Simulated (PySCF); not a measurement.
Static response to an electric field

C₄H₁₁P.
SMILES with atom numbers: `[CH3:1][CH2:2][PH:3][CH2:4][CH3:5]` (hydrogens: H6, H7, H8 on C1; H9, H10 on C2; H11 on P3; H12, H13 on C4; H14, H15, H16 on C5)

Cartesian coordinates in Å at the GFN2-xTB level; atoms count from 1:
```
atom  x, y, z in Å
C1     2.7051    0.2344   -0.4017
C2     1.3495   -0.4581   -0.3565
P3     0.1488    0.4609    0.7349
C4    -1.3972   -0.4542    0.2347
C5    -2.6497    0.2430    0.7485
H6     3.1180    0.3291    0.6004
H7     3.4040   -0.3356   -1.0113
H8     2.6120    1.2324   -0.8261
H9     0.9352   -0.5546   -1.3640
H10    1.4598   -1.4640    0.0609
H11   -0.0413    1.5298   -0.1557
H12   -1.3299   -1.4592    0.6630
H13   -1.4332   -0.5526   -0.8540
H14   -2.6158    0.3383    1.8317
H15   -2.7334    1.2419    0.3245
H16   -3.5395   -0.3227    0.4775
```

Level: CAM-B3LYP/def2-SVPD (PySCF), static field, nuclei fixed, core orbitals frozen in the response. The polarisability tensor in these axes (au):

```
x   93.91  0.50 -5.83
y    0.50 69.50  2.50
z   -5.83  2.50 68.04
```

Question: What are the eigenvalues, a third of the trace, and Δα (Δα² = ½Σ(αi − αj)² over the three pairs)?

Answer: Principal values 65.25, 71.03 and 95.16 au; mean 77.15 au = 11.43 Å³ = 12.72 × 10⁻⁴⁰ C²·m²/J; Δα = 27.48 au (36 % of the mean).

Question: What is the dipole moment, and where does it point?

Answer: (-0.24, -0.69, -1.09) D, 1.32 D in size, pointing from the negative to the positive side. Measured along this direction, the outermost atoms are H14 and H6 at the negative end and H9 and H13 at the positive end.

Question: How large is μ²/3kT at 298 K beside α?

Answer: In Gaussian units μ²/3kT = 14.01 Å³ against 11.43 Å³, a ratio of 1.23; the Debye molar polarisation (4π/3)N_A(α + μ²/3kT) is 64.2 cm³/mol, leaving out the vibrational part.

Question: Find the Langevin capture rate constant for H3O+ (19.018 u) meeting this molecule (90.060 u), k = 2.342 × 10⁻⁹ cm³/s × √(α in Å³ / reduced mass in u).

Answer: The reduced mass is 15.70 u, so k = 2.00 × 10⁻⁹ cm³/s. The formula leaves out the permanent dipole, which adds to the capture rate.

Question: Along which axes do the principal values lie, and how far do the nuclei extend along each?

Answer: Largest value along (0.98, 0.00, -0.21), where the nuclei span 7.10 Å; middle along (0.11, 0.86, 0.50), 2.29 Å; least along (0.18, -0.52, 0.84), 2.00 Å. The response follows the extents in order.

Question: Rayleigh depolarisation ratio (linearly polarised light, static tensor)?

Answer: ρ = 3Δα²/(45ᾱ² + 4Δα²) = 2264.8/(267827 + 3019.8) = 0.00836.

Question: Form Σ f/ω² (atomic units) for the 8 lowest TDDFT singlets, given as eV and f, and set it beside the mean polarisability, which is this sum over all singlets: 6.31, 0.0394; 6.43, 0.1027; 7.42, 0.1125; 7.53, 0.0110; 7.98, 0.0001; 8.01, 0.1178; 8.26, 0.0101; 8.31, 0.0016.

Answer: They add up to 5.72 au, 7.4 % of the 77.15 au; the largest single term is 1.84 au, from the state at 6.43 eV. Terms in order: 0.73, 1.84, 1.51, 0.14, 0.00, 1.36, 0.11, 0.02 au. Higher excitations give the rest. The strengths listed sum to 0.395.

The structure is a single GFN2-xTB conformer in the gas phase; no vibrational or solvent corrections.

The TDDFT CAM-B3LYP/def2-SVPD run behind this (16 atoms in its input) took 30 s of wall time on one thread (processor not recorded).
